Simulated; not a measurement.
Input file for the program: R-CAM-B3LYP/def2-TZVPPD on CHN (SMILES C#N). Files ending in .json are basis or fitting sets from the Basis Set Exchange.

Input:
```yaml
crystal:
  periodic: [false, false, false]
  atoms:
    - {symbol: C, position_ang: [-0.45315343, -0.44648142, 3.89856345]}
    - {symbol: N, position_ang: [-0.15173478, 0.15290890, 4.82797251]}
    - {symbol: H, position_ang: [-0.73008385, -0.99788362, 3.02760775]}
basis:
  gaussian:
    orbitals: def2-TZVPPD.json
hamiltonian:
  xc: {name: CAM-B3LYP}
scf: {lower_state_search: off}
```

Program output:

```
WARN dft: RAYON_NUM_THREADS=1 ignored (pool sized by the plan → 1); use --threads N
Functional definition: CAM-B3LYP
these checks for a lower state are left out or cut short: stability, starts, cluster_reference, orbital_swaps, neighbouring_geometries, increment
integrals: 0.01 GiB planned
412 factors; their error is unknown
integrals: 0.05 GiB planned
129 factors; integrals over basis functions are off by at most 3.1e-5 eV
mean field: 0.19 GiB planned
mean field evaluation 1: about -2538.8874 eV, gradient 4.0e1 eV
mean field evaluation 2: about -2535.7224 eV, gradient 5.5e1 eV
mean field evaluation 4: about -2542.0017 eV, gradient 1.3e0 eV
mean field evaluation 8: about -2542.0070 eV, gradient 2.7e-1 eV
mean field evaluation 16: about -2542.0071 eV, gradient 7.8e-6 eV
mean field -2542.00705220 eV, -93.4170361340 hartree, gradient 7.8e-6 eV, S^2 0.000000; 0 other end points of the search recorded, 0 dependent functions left out
reference -2542.00713873 eV, -93.4170393138 hartree; 7, 7 occupied and 84, 84 virtual orbitals, 412 factors
Total energy: -2542.00713873 eV, -93.4170393138 hartree
Checks for a lower state left out: stability, starts, cluster_reference, orbital_swaps, neighbouring_geometries, increment
```

The run converged.

Cost: very roughly 0.8 core-seconds.
